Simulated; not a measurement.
Geometry (Å), basis cc-pVQZ:
```xyz
7

C      0.10850     0.05504    -0.05251
O      0.22328     1.21372    -0.51863
O     -1.20141    -0.25341     0.44855
H     -1.65579     0.58035     0.27136
C      1.01286    -0.97366     0.06482
H      0.72780    -1.92009     0.50193
H      2.02482    -0.83103    -0.28657
```

Output of a run of the program:

```
WARN dft: RAYON_NUM_THREADS=4 ignored (pool sized by the plan → 4); use --threads N
Functional definition: PBE
integrals: 1.10 GiB planned
1861 factors; integrals over basis functions are off by at most 1.1e-3 eV
mean field: 2.24 GiB planned
mean field evaluation 1: about -6206.6753 eV, gradient 5.5e1 eV
mean field evaluation 2: about -6206.6706 eV, gradient 5.5e1 eV
mean field evaluation 4: about -6212.7398 eV, gradient 1.6e1 eV
mean field evaluation 8: about -6213.3515 eV, gradient 4.4e-1 eV
mean field evaluation 16: about -6213.3517 eV, gradient 1.6e-5 eV
mean field -6213.35168571 eV, -228.3364628887 hartree, gradient 2.7e-6 eV, S^2 0.000000; 0 other end points of the search recorded, 0 dependent functions left out
4 core orbitals not correlated
reference -6183.73765204 eV, -227.2481672244 hartree; 12, 12 occupied and 294, 294 virtual orbitals, 1861 factors
Total energy: -6220.88241142 eV, -228.6132119543 hartree
```

Task: Write an input that produces this run.

Result: Several could match; the one computed here: 
Input:
```yaml
crystal:
  periodic: [false, false, false]
  atoms:
    - {symbol: C, position_ang: [0.10850459, 0.05504033, -0.05250686]}
    - {symbol: O, position_ang: [0.22328157, 1.21371744, -0.51862629]}
    - {symbol: O, position_ang: [-1.20140996, -0.25340913, 0.44854802]}
    - {symbol: H, position_ang: [-1.65579332, 0.58035355, 0.27135946]}
    - {symbol: C, position_ang: [1.01286197, -0.97365632, 0.06482395]}
    - {symbol: H, position_ang: [0.72779788, -1.92009361, 0.50193316]}
    - {symbol: H, position_ang: [2.02482319, -0.83103053, -0.28656900]}
basis:
  gaussian:
    orbitals: cc-pVQZ
hamiltonian:
  xc: pbe
total_charge: -1
magnetization: {spin_polarized: false}
correlation: {method: rpa, electrons: outside_noble_gas}
```
